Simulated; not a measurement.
Species: NO (charge -1, triplet). 
Coordinates optimised at B3LYP-D3(BJ)/def2-TZVP:
```
N
O 1 1.2666
```
Charge -1, spin multiplicity 3.

Basis-set convergence of Hartree-Fock and MP2 correlation energies (hartree) with the program. Correlated levels leave the core frozen; radicals and triplets are spin-unrestricted; no spin-orbit term is included. No relativistic terms.

```
basis        functions       E(HF)  E(corr, MP2)
-----------  ---------  ----------  ------------
def2-SVPD           43  -129.13558      -0.32780
def2-TZVPPD         77  -129.28829      -0.40207
def2-QZVPPD        129  -129.29402      -0.43308
```

**Question.** Extrapolate the correlation energy of the two largest sets (X = 3 and 4) as X^-3.

**Answer.** E(corr) = (64·(-0.43308) - 27·(-0.40207))/37 = -0.4557 Eh, an estimate of the basis-set limit. The largest set recovers 95.0 % of it.
